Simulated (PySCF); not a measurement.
# From a raw peak list to a structure

Formula C3H3F3. The spectrum was simulated from the full spin Hamiltonian at 700 MHz with 1.2 Hz Lorentzian lines, from shifts rounded to 0.01 ppm and J to 0.1 Hz, couplings under 1 Hz left out.

```
region  integral (H)    ppm      Hz  height
     1             1  7.336  5135.1      25
     1                7.332  5132.7      63
     1                7.329  5130.3      63
     1                7.326  5127.9      26
     1                7.318  5122.6      26
     1                7.315  5120.2      64
     1                7.311  5117.8      64
     1                7.308  5115.4      26
     1                7.212  5048.7      25
     1                7.209  5046.2      63
     1                7.206  5043.9      63
     1                7.202  5041.5      26
     1                7.195  5036.2      26
     1                7.191  5033.8      64
     1                7.188  5031.4      64
     1                7.184  5029.0      26
     2             1  6.719  4703.4      24
     2                6.716  4701.4      43
     2                6.713  4699.3      26
     2                6.710  4696.7      26
     2                6.707  4694.6      44
     2                6.704  4692.6      24
     2                6.628  4639.4      49
     2                6.625  4637.4      87
     2                6.622  4635.3      51
     2                6.618  4632.7      52
     2                6.615  4630.6      87
     2                6.612  4628.6      48
     2                6.536  4575.4      24
     2                6.533  4573.4      43
     2                6.530  4571.3      26
     2                6.527  4568.7      26
     2                6.524  4566.6      43
     2                6.521  4564.6      24
     3             1  5.539  3877.2      23
     3                5.536  3875.2      23
     3                5.520  3863.9      76
     3                5.517  3862.0      73
     3                5.501  3850.7     100
     3                5.499  3849.2      99
     3                5.483  3838.0      73
     3                5.480  3836.1      75
     3                5.464  3824.8      22
     3                5.461  3822.8      22
```

PySCF calculation with B3LYP/pcJ-1 coupling constants, PBE0-D3(BJ)/def2-SVP structure and σ from GIAO-PBE/pcSseg-2; non-relativistic Hamiltonian, one conformer, fast rotation and ring inversion assumed for equivalent nuclei, in vacuum.

References, each an isolated molecule treated in the same way: 1H (σ = 31.18 ppm) against TMS.

Problem. Analyse the multiplets.

Solution. 1H NMR (700 MHz, computed): δ 7.26 (m, 1H), 6.62 (tdt, J = 64.0, 6.8, 2.1 Hz, 1H), 5.50 (qdd, J = 13.3, 12.5, 2.0 Hz, 1H). These are first-order names from the parameters used; overlap and second-order distortion can hide them in the list.

Problem. What is the compound?

Solution. `F/C=C/C(F)F`.

Atoms are numbered as in `[F:1]/[CH:2]=[CH:3]/[CH:4]([F:5])[F:6]`; H(Xn) means a hydrogen on atom n.

1. δ 7.26: H(C2), hydrogen on an alkene CH, coupled to F1 (86.4 Hz), H(C3) (12.5 Hz), F5/F6 (2.5 Hz), H(C4) (2.2 Hz).
2. δ 6.62: H(C4), hydrogen on an allylic sp3 CH bonded to 2 F, coupled to F5/F6 (64.0 Hz), F1 (6.8 Hz), H(C2) and H(C3) (2.1 Hz).
3. δ 5.50: H(C3), hydrogen on an alkene CH, coupled to F1 and F5/F6 (13.3 Hz), H(C2) (12.5 Hz), H(C4) (2.0 Hz).

The data come from this structure; uniqueness wasn't tested.

Multiplet labels drop couplings under 1 Hz and merge nearly equal ones. Unscaled 3J(H,H) at this level run about 10 % above measured values. Couplings across =CH–CH2 type bonds come from one rotamer and its mirror image, and can be 1–2 Hz further off. 3J across rotatable bonds or in flexible rings reflects this conformer alone.

Wall times with 9 atoms in the input: B3LYP/pcJ-1 indirect spin-spin coupling, 34 s; PBE/pcSseg-2 NMR shielding, 36 s. They ran on one thread of Arm Neoverse V1. The times give a sense of scale, and aren't a controlled comparison. The hosts were shared, so the times are rough.
